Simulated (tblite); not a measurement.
Compound: C₅H₆N (doublet state).
Structure used (GFN2-xTB), in Å, numbered top down from 1:
```xyz
12
C5H6N angstrom
C      0.5150    1.4509   -1.8840
C      0.7637    0.7675   -0.9332
C      1.0125   -0.0781    0.2160
C     -0.1843   -0.9856    0.5115
C     -1.4175   -0.1584    0.8360
N     -2.1857   -0.3145    1.7663
H      0.3195    2.0561   -2.7181
H      1.8917   -0.6988    0.0179
H      1.2291    0.5495    1.0857
H     -0.4244   -1.5880   -0.3688
H      0.0322   -1.6476    1.3507
H     -1.5508    0.6463    0.0939
```

Structure optimised with GFN2-xTB, isolated species. This method treats the open shell by occupation alone, without spin polarisation.

Masses are those of the commonest isotopes; rigid-rotor values at the optimised geometry. The values belong to one conformer with, in the numbering `[CH:1]#[C:2][CH2:3][CH2:4][CH:5]=[N:6]`, C2–C3–C4–C5 -61°, C3–C4–C5–N6 -133°.

(1) Give the principal moments of inertia and the rotational constants in MHz.

(2) What kind of rotor is it?

(3) Is it planar, by Δ = Ic − Ia − Ib?

(4) List the rotational levels J(Ka,Kc) to J = 2 (MHz).

(5) Estimate the classical rotational partition function at 10 K, 25 K and 500 K.

Results:

(1) Ia = 62.28, Ib = 237.79, Ic = 281.18 u·Å²; 505379 MHz·u·Å²/I gives A = 8115, B = 2125, C = 1797 MHz.

(2) An asymmetric top; Ray's κ = -0.896.

(3) Not planar: Δ = Ic − Ia − Ib = -18.89 u·Å². For a rigid frame Δ = −2 Σ m c², so Σ m c² = 9.44 u·Å² lies off the ab plane: 4.55 from hydrogen and 4.89 from heavier atoms. The atom farthest from that plane is 1.53 Å away.

(4) Above 0(0,0):
J = 1: 1(0,1) 3923, 1(1,1) 9912, 1(1,0) 10240
J = 2: 2(0,2) 11755, 2(1,2) 17429, 2(1,1) 18413, 2(2,1) 36381, 2(2,0) 36394

(5) Point group C1, symmetry number σ = 1; q = (√π/σ)·√((kT/h)³/(ABC)), k/h = 20836.6 MHz/K: 958 at 10 K, 3780 at 25 K, 339000 at 500 K.

For this open shell read J as N, the rotation without spin; fine and hyperfine splittings come on top. Its GFN2-xTB frequencies are all real (lowest 82 cm⁻¹). These are rigid-rotor constants of the computed structure; measured ground-state constants (B0) also hold zero-point vibration.

Wall-clock times with 12 atoms in the input: GFN2-xTB harmonic vibrations run, 0.22 s; GFN2-xTB geometry optimisation, 0.26 s. They ran on one thread of Arm Neoverse V1. This isn't a like-for-like benchmark. The hosts were shared with other jobs.
